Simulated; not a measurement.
System: SiO, charge 1, doublet. SiO+ (parent SMILES [Si]=O, doublet).
B3LYP-D3(BJ)/def2-TZVP minimum from the program:
```xyz
2

Si     0.0000     0.0000    -0.5538
O      0.0000     0.0000     0.9691
```
Charge +1, spin multiplicity 2.

Total energies in aug-cc-pV(D+d)Z, 9 correlated electrons, 6 frozen orbitals. Radicals and triplets start from unrestricted determinants; spin-orbit coupling is neglected. Cores are frozen in correlated methods. No relativity. The UHF reference of OSi+ (parent SMILES O=[Si], doublet) is spin-contaminated (<S^2> up to 0.05 over the pure value in the sets run). The determinant of OSi+ (parent SMILES O=[Si], doublet) is a saddle point of the SCF energy; a lower one exists, which strains HF and MP2. The spin of OSi+ (parent SMILES O=[Si], doublet) was assumed. The state used is not the lowest in HF energy: another solution lies at -363.44644 Eh, but its CCSD energy, about -363.674 Eh, is above that of the state used here.

```json
[
 {"method": "HF", "program": "unnamed code", "energy (Eh)": "-363.42596", "minus CCSDTQ (mEh)": "276.26"},
 {"method": "MP2", "program": "unnamed code", "energy (Eh)": "-363.65662", "minus CCSDTQ (mEh)": "45.60"},
 {"method": "CCSD", "program": "unnamed code", "energy (Eh)": "-363.68684", "minus CCSDTQ (mEh)": "15.38"},
 {"method": "CCSD(T)", "program": "unnamed code", "energy (Eh)": "-363.69832", "minus CCSDTQ (mEh)": "3.90"},
 {"method": "CCSDT(Q)", "program": "unnamed code", "energy (Eh)": "-363.70297", "minus CCSDTQ (mEh)": "-0.76"},
 {"method": "CCSDTQ", "program": "unnamed code", "energy (Eh)": "-363.70222", "minus CCSDTQ (mEh)": "0.00"}
]
```

Rough core times of the program's runs on a shared machine: CCSD(T) 60 s, CCSDT(Q) 3 min, CCSDTQ 90 min.
